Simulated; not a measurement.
Diatomic LiCl, closed-shell singlet (the spin of the measured ground state).

D_e counts from the fitted minimum to each atom's lowest state at the same level, without counterpoise. The singlet is restricted.

Codes used: the program with Gaussian orbitals.

Estimate the bond energy D_e that CAM-B3LYP/def2-TZVPP returns for this input.

109.8 kcal/mol

Estimate the bond energy D_e that PBE/def2-TZVPP returns for this input.

109.1 kcal/mol

What is the computed bond energy D_e (B97M-V/def2-TZVPP)?

113.7 kcal/mol
